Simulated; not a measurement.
Reaction: C3H4S (prop-2-yne-1-thiol, SMILES C#CCS) → C2H (SMILES [C]#C, doublet) + CH3S (SMILES [CH2]S, doublet) (the C-C bond breaks)
Each species at its own B3LYP-D3(BJ)/def2-TZVP minimum, one conformer.

Total energies in hartree. Radicals and triplets start from unrestricted determinants; spin-orbit coupling is neglected. Cores are frozen in correlated methods. No relativity. The UHF reference of C2H ([C]#C, doublet) is spin-contaminated (<S^2> up to 0.36 over the pure value in the sets run).

```tsv
species	HF/cc-pV(T+d)Z	CCSD(T)/cc-pV(T+d)Z	HF/cc-pV(Q+d)Z	CCSD(T)/cc-pV(Q+d)Z	CCSD(T)/cc-pV(D+d)Z	CCSDT(Q)/cc-pV(D+d)Z
1: C3H4S (SMILES SCC#C)	-513.44965	-514.16769	-513.46074	-514.21929	-513.98826	-513.99083
2: C2H (SMILES C#[C], doublet)	-76.17745	-76.46716	-76.18236	-76.48720	-76.39801	-76.40053
3: CH3S (SMILES S[CH2], doublet)	-437.13154	-437.50973	-437.13813	-437.53984	-437.40484	-437.40627
```

Work out the bond dissociation energy (0 K, harmonic B3LYP-D3(BJ) zero-point energies) in kJ/mol: take Hartree-Fock from cc-pV(Q+d)Z, extrapolate the CCSD(T) correlation energy as X^-3 (X = 3, 4), and add CCSDT(Q) - CCSD(T) in cc-pV(D+d)Z. The further terms named in the bracket sum to -0.01029 hartree. 1 hartree = 2625.5 kJ/mol.


Species 1: correlation (64·(-0.75855) - 27·(-0.71804))/37 = -0.78811; step -0.00257; E1 = -513.46074 + (-0.78811) + (-0.00257) = -514.25142
Species 2: correlation (64·(-0.30484) - 27·(-0.28971))/37 = -0.31588; step -0.00252; E2 = -76.18236 + (-0.31588) + (-0.00252) = -76.50076
Species 3: correlation (64·(-0.40171) - 27·(-0.37819))/37 = -0.41887; step -0.00143; E3 = -437.13813 + (-0.41887) + (-0.00143) = -437.55843
-1·E1 +1·E2 +1·E3 -0.01029 = 0.18194 hartree = 477.7 kJ/mol.
